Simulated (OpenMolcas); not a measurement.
# OH− (hydroxide): a chain of runs

Aim: the energy (UHF/3-21G), then a single-point energy (CASSCF(2,2)/3-21G), then a single-point energy (CASPT2(2,2)/3-21G), then the energy (SC-NEVPT2(2,2)/3-21G), then the energy (MRCI(2,2)/3-21G) of OH− (hydroxide). 

The results are computed with OpenMolcas 26.06.

### Step 1. Starting point

The species is OH− (2 atoms), meant as a singlet with charge -1. As SMILES, `[OH-]`. The O1–H2 distance was set to 1.927 Å, away from the relaxed value.

### Step 2. A single-point energy at UHF/3-21G (run 1)

The input, step1.inp:

```
&GATEWAY
BasLib = $CurrDir
Coord
2
bohr
O      2.33456954    -0.74719771     1.20470229
H     -0.77818922     0.24906590    -0.40156680
Basis = 3-21G
Group = NoSym
&SEWARD
&SCF
UHF
Charge = -1
Scramble = 0.25
PrOrbitals = 1 1
```

The basis set 3-21G is read from a file made from the Basis Set Exchange's data (not shown).

Started as:

```bash
$ export MOLCAS_MEM=1860
$ pymolcas step1.inp > step1.log
```

Log:

```text
--- Start Module: gateway ---
[...]
--- Stop Module: gateway /rc=_RC_ALL_IS_WELL_ ---
--- Start Module: seward ---
[...]
      Basis functions           11
--- Stop Module: seward /rc=_RC_ALL_IS_WELL_ ---
--- Start Module: scf ---
[...]
       Convergence after  36 Iterations
[...]
::    Total SCF energy                                -74.7922324822
[...]
      Total spin, S                                     0.4785194140
[...]
      Total electronic charge=   10.000000
      Total            charge=   -1.000000
[...]
      Dipole Moment (debye):
      Origin of the operator (angstrom)=    1.1378   -0.3642    0.5871
                   X=  8.2789E-01               Y= -2.6497E-01               Z=  4.2720E-01           Total=  9.6856E-01
      Center of Charge (angstrom)
[...]
--- Stop Module: scf /rc=_RC_ALL_IS_WELL_ ---
[...]
```

It took 2.1 s on 1 thread of Arm Neoverse V1, shared host; peak memory 0.37 GiB.

### Step 3. A single-point energy at CASSCF(2,2)/3-21G (run 2)

The input, step2.inp:

```
&GATEWAY
BASLIB=$CurrDir
COORD
2
bohr
O      2.33456954    -0.74719771     1.20470229
H     -0.77818922     0.24906590    -0.40156680
BASIS=3-21G
GROUP=NoSym
&SEWARD
&RASSCF
FILEORB=$CurrDir/step1.UnaOrb
SPIN=1
NACTEL=2 0 0
INACTIVE=4
RAS2=2
ORBLISTING=Nothing
ORBAPPEAR=Compact
```

The basis set 3-21G is read from a file made from the Basis Set Exchange's data (not shown).

Started as:

```bash
$ export MOLCAS_MEM=1860
$ pymolcas step2.inp > step2.log
```

Log:

```text
--- Start Module: gateway ---
[...]
--- Stop Module: gateway /rc=_RC_ALL_IS_WELL_ ---
--- Start Module: seward ---
[...]
      Basis functions           11
--- Stop Module: seward /rc=_RC_ALL_IS_WELL_ ---
--- Start Module: rasscf ---
[...]
      Number of active orbitals                  2
[...]
      Spin quantum number                      0.0
[...]
      Active orbitals                            2
[...]
      Number of CSFs                             3
[...]
      Number of root(s) required                 1
[...]
      Convergence after 11 iterations
[...]
      printout of CI-coefficients larger than  0.05 for root  1
      energy=     -74.820178
      conf/sym  11     Coeff  Weight
             1  20  -0.94011 0.88380
             3  02   0.34088 0.11620
      Natural orbitals and occupation numbers for root  1
      sym 1:   1.767598   0.232402
      ************************************************************************************************************************
      *                                                    Final results                                                     *
[...]
::    RASSCF root number  1 Total energy:    -74.82017829
[...]
      Total electronic charge=   10.000000
      Total            charge=   -1.000000
[...]
      Dipole Moment (debye):
      Origin of the operator (angstrom)=    1.1378   -0.3642    0.5871
                   X=  1.2264E+00               Y= -3.9250E-01               Z=  6.3283E-01           Total=  1.4347E+00
      Center of Charge (angstrom)
[...]
--- Stop Module: rasscf /rc=_RC_ALL_IS_WELL_ ---
[...]
```

Wall time 1.7 s (1 thread of Arm Neoverse V1, shared host); peak memory 0.37 GiB.

### Step 4. A single-point energy at CASPT2(2,2)/3-21G (run 3)

The input, step3.input:

```
&GATEWAY
BASLIB = $CurrDir
COORD
2
bohr
O      2.33456954    -0.74719771     1.20470229
H     -0.77818922     0.24906590    -0.40156680
BASIS = 3-21G
GROUP = NoSym
&SEWARD
&RASSCF
FILEORB = $CurrDir/step2.RasOrb
SPIN = 1
NACTEL = 2 0 0
INACTIVE = 4
RAS2 = 2
ORBLISTING = Nothing
ORBAPPEAR = Compact
&CASPT2
IMAGINARY = 0.1
FROZEN = 1
```

The basis set 3-21G is read from a file made from the Basis Set Exchange's data (not shown).

Started as:

```bash
$ export MOLCAS_MEM=1860
$ pymolcas step3.input > step3.log
```

Log:

```text
--- Start Module: gateway ---
[...]
--- Stop Module: gateway /rc=_RC_ALL_IS_WELL_ ---
[...]
      Basis functions           11
[...]
--- Start Module: rasscf ---
[...]
      Number of active orbitals                  2
[...]
      Spin quantum number                      0.0
[...]
      Active orbitals                            2
[...]
      Number of CSFs                             3
[...]
      Number of root(s) required                 1
[...]
      Convergence after  4 iterations
[...]
      printout of CI-coefficients larger than  0.05 for root  1
      energy=     -74.820178
      conf/sym  11     Coeff  Weight
             1  20  -0.94011 0.88380
             3  02   0.34088 0.11620
      Natural orbitals and occupation numbers for root  1
      sym 1:   1.767599   0.232401
      ************************************************************************************************************************
      *                                                    Final results                                                     *
[...]
::    RASSCF root number  1 Total energy:    -74.82017829
[...]
      Total electronic charge=   10.000000
      Total            charge=   -1.000000
[...]
      Dipole Moment (debye):
      Origin of the operator (angstrom)=    1.1378   -0.3642    0.5871
                   X=  1.2264E+00               Y= -3.9251E-01               Z=  6.3284E-01           Total=  1.4348E+00
      Center of Charge (angstrom)
[...]
--- Stop Module: rasscf /rc=_RC_ALL_IS_WELL_ ---
--- Start Module: caspt2 ---
[...]
 ###    WARNING: User changed nr of frozen orbitals.                         ###
 ###############################################################################
[...]
      E2 (Variational):          -0.0817816241
      Total energy:             -74.9019599186
[...]
      Reference weight:           0.98104
[...]
::    CASPT2 Root  1     Total energy:    -74.90195992
[...]
--- Stop Module: caspt2 /rc=_RC_ALL_IS_WELL_ ---
[...]
```

Wall time 1.6 s (1 thread of Arm Neoverse V1, shared host); peak memory 0.37 GiB.

### Step 5. A single-point energy at SC-NEVPT2(2,2)/3-21G (run 4)

The input, step4.inp:

```
>>> EXPORT MOLCAS_PRINT=2
&GATEWAY
BASLIB = $CurrDir
COORD
2
bohr
O      2.33456954    -0.74719771     1.20470229
H     -0.77818922     0.24906590    -0.40156680
BASIS = 3-21G
GROUP = NoSym
&SEWARD
&RASSCF
FILEORB = $CurrDir/step2.RasOrb
SPIN = 1
NACTEL = 2 0 0
INACTIVE = 4
RAS2 = 2
ORBLISTING = Nothing
ORBAPPEAR = Compact
&CASPT2
SC-NEVPT2
FROZEN = 1
```

The basis set 3-21G is read from a file made from the Basis Set Exchange's data (not shown).

Started as:

```bash
$ export MOLCAS_MEM=1860
$ pymolcas step4.inp > step4.log
```

Log:

```text
--- Start Module: gateway ---
[...]
--- Stop Module: gateway /rc=_RC_ALL_IS_WELL_ ---
[...]
      Basis functions           11
[...]
--- Start Module: rasscf ---
[...]
      Number of active orbitals                  2
[...]
      Spin quantum number                      0.0
[...]
      Active orbitals                            2
[...]
      Number of CSFs                             3
[...]
      Number of root(s) required                 1
[...]
      Convergence after  4 iterations
[...]
      printout of CI-coefficients larger than  0.05 for root  1
      energy=     -74.820178
      conf/sym  11     Coeff  Weight
             1  20  -0.94011 0.88380
             3  02   0.34088 0.11620
      Natural orbitals and occupation numbers for root  1
      sym 1:   1.767599   0.232401
      ************************************************************************************************************************
      *                                                    Final results                                                     *
[...]
::    RASSCF root number  1 Total energy:    -74.82017829
[...]
      Total electronic charge=   10.000000
      Total            charge=   -1.000000
[...]
      Dipole Moment (debye):
      Origin of the operator (angstrom)=    1.1378   -0.3642    0.5871
                   X=  1.2264E+00               Y= -3.9251E-01               Z=  6.3284E-01           Total=  1.4348E+00
      Center of Charge (angstrom)
[...]
--- Stop Module: rasscf /rc=_RC_ALL_IS_WELL_ ---
--- Start Module: caspt2 ---
[...]
 ###    WARNING: User changed nr of frozen orbitals.                         ###
 ###############################################################################
[...]
      E2 (Variational):          -0.0807056549
[...]
      E2 (Variational):          -0.0806972583
      Total energy:             -74.9008755528
[...]
      Reference weight:           0.98215
[...]
::    SC-NEVPT2 Root  1     Total energy:    -74.90087555
[...]
--- Stop Module: caspt2 /rc=_RC_ALL_IS_WELL_ ---
[...]
```

Run time: 1.6 s. Hardware: 1 thread of Arm Neoverse V1, shared host; peak memory 0.37 GiB.

### Step 6. The energy at MRCI(2,2)/3-21G (run 5)

The input, step5.inp:

```
* HO MRCI
>>> EXPORT MOLCAS_PRINT=2
&gateway
baslib
$CurrDir
coord
2
bohr
O      2.33456954    -0.74719771     1.20470229
H     -0.77818922     0.24906590    -0.40156680
basis
3-21G
group
NoSym
&seward
&rasscf
fileorb
$CurrDir/step2.RasOrb
spin
1
nactel
2 0 0
inactive
4
ras2
2
orblisting
Nothing
orbappear
Compact
&motra
lumorb
frozen
1
&guga
electrons
8
spin
1
inactive
3
active
2
ciall
1
&mrci
sdci
```

The basis set 3-21G is read from a file made from the Basis Set Exchange's data (not shown).

Started as:

```bash
$ export MOLCAS_MEM=1860
$ pymolcas step5.inp > step5.log
```

Log:

```text
--- Start Module: gateway ---
[...]
--- Stop Module: gateway /rc=_RC_ALL_IS_WELL_ ---
[...]
      Basis functions           11
[...]
      Number of active orbitals                  2
[...]
      Spin quantum number                      0.0
[...]
      Active orbitals                            2
[...]
      Number of CSFs                             3
[...]
      Number of root(s) required                 1
[...]
      Convergence after  4 iterations
[...]
      printout of CI-coefficients larger than  0.05 for root  1
      energy=     -74.820178
      conf/sym  11     Coeff  Weight
             1  20  -0.94011 0.88380
             3  02   0.34088 0.11620
      Natural orbitals and occupation numbers for root  1
      sym 1:   1.767599   0.232401
      ************************************************************************************************************************
      *                                                    Final results                                                     *
[...]
::    RASSCF root number  1 Total energy:    -74.82017829
[...]
      Dipole Moment (debye):
      Origin of the operator (angstrom)=    1.1378   -0.3642    0.5871
                   X=  1.2264E+00               Y= -3.9251E-01               Z=  6.3284E-01           Total=  1.4348E+00
      Center of Charge (angstrom)
[...]
      *** WARNING: Default frozen orbitals is overwritten by user input.
      *** Default values:   1
[...]
--- Start Module: guga ---
[...]
--- Stop Module: guga /rc=_RC_ALL_IS_WELL_ ---
--- Start Module: mrci ---
[...]
       (But an ACPF correction will be computed)
       USE THE DEFAULT ACPF G-VALUE GFAC=  0.25000000000000000
[...]
                      CI ENERGY:   -74.90630126
[...]
                ACPF CORRECTION:    -0.00159719
[...]
      Total electronic charge=   10.000000
      Total            charge=   -1.000000
[...]
     ACPF CORRECTION:     -0.00159719
[...]
  CI State   1     Total energy:    -74.90630126     QDav:     -0.00214283     QACPF:     -0.00159719
[...]
--- Stop Module: mrci /rc=_RC_ALL_IS_WELL_ ---
[...]
```

Run time: 1.7 s. Hardware: 1 thread of Arm Neoverse V1, shared host; peak memory 0.37 GiB.

### Step 7. Summary of results

| quantity | value |
| --- | --- |
| run 1, UHF/3-21G: total energy | -74.79223 Eh |
| run 1, UHF/3-21G: HOMO energy | -0.07 eV |
| run 1, UHF/3-21G: LUMO energy | 11.10 eV |
| run 1, UHF/3-21G: HOMO–LUMO gap (to an unbound level, set by the basis) | 11.17 eV |
| run 1, UHF/3-21G: ⟨S²⟩ | 0.708 |
| run 2, CASSCF(2,2)/3-21G: total energy | -74.82018 Eh |
| run 3, CASPT2(2,2)/3-21G: total energy | -74.90196 Eh |
| run 4, SC-NEVPT2(2,2)/3-21G: total energy | -74.90088 Eh |
| run 5, MRCI(2,2)/3-21G: total energy | -74.90630 Eh |

**Reading.** ⟨S²⟩ (run 1, UHF/3-21G) is 0.71 where a pure singlet has 0.00: the reference is spin-contaminated.
